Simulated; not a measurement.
## Relative stability

Two relaxed structures of C2H3OS (charge +1), singlet (PBE0-D4/def2-TZVP; forces vanish, vibrations not checked).

A:

O1  (-0.388, 1.034, 1.077)
C2  (-0.222, -0.108, 0.567)
C3  (0.282, -0.363, -0.754)
S4  (0.422, -1.898, -1.226)
H5  (-0.145, 1.787, 0.502)
H6  (-0.497, -0.939, 1.218)
H7  (0.549, 0.488, -1.384)
(Å)

B:

```csv
atom,x (Å),y (Å),z (Å)
O1,-0.4599,1.6863,1.1622
C2,0.0045,0.6239,0.6226
C3,0.4385,-0.1730,-0.2890
S4,0.5134,-0.9500,1.3350
H5,-0.5738,2.4160,0.5287
H6,-0.6835,-1.6020,1.4022
H7,0.7137,-0.4641,-1.2896
```

Computed with an electronic-structure code (basis: def2-TZVPP); correlated methods freeze the cores. B3LYP uses VWN-RPA correlation.

Question: Which structure is lower at CCSD(T), and by how much? (Judge from chemistry; the value comes from the calculation.)

Answer: The calculation gives: A, by 69.5 kJ/mol (electronic energy, against the other). By their contacts, A is C₂H₃OS ([OH][CH][CH][S]), total charge +1 and B is C₂H₃OS ([OH][C]1[CH][SH]1), total charge +1.

All methods give the same order:

```csv
method,E(B) − E(A) (kJ/mol)
PBE-D4,41.9
r2SCAN-D4,44.0
PBE0-D4,41.7
B3LYP-D4,65.5
wB97M-V,55.6
HF,90.8
MP2,52.2
CCSD,70.5
CCSD(T),69.5
```

T1 diagnostic: at most 0.018. The restricted Hartree–Fock reference is unstable towards an unrestricted one at one or more of these structures.

Labels in which every atom is bracketed show which atoms are joined, not bond orders.

For scale, one of the runs: CCSD(T)/def2-TZVPP, 177 basis functions, launched by `dft run in.yaml --threads 2 --pin off --events-out ev --progress --plain --max-ram 4352MiB`. Hardware: 2 CPU threads of an Arm Neoverse V2, shared host. Wall time 47 s; peak host memory 1.6 GiB.
